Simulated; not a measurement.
hcp Lu was calculated with PBE (PAW).

A relaxed, unreconstructed slab of the (11-20) face has 16 atoms, two equal faces of 33.293 Å² each and an energy of -235714.1212 eV. A bulk cell of 4 atoms with the same orientation and in-plane k mesh has -58929.7076 eV. Energies are extrapolated to zero smearing.

Run with plane-wave cutoff 500 eV, 10×10×1 k mesh (along the axes of the cell as run), Fermi–Dirac smearing 0.1 eV, scalar-relativistic PAW data made under PBE.

Worked out: γ = (E_slab − N E_bulk per atom)/2A = [-235714.1212 − 16 × (-58929.7076/4)]/(2 × 33.293) = 0.0707 eV/Å². With 16.022 J/m² per eV/Å² this is 1.13 J/m², or 2.35 eV per surface cell and face.

The program is a first-principles code.
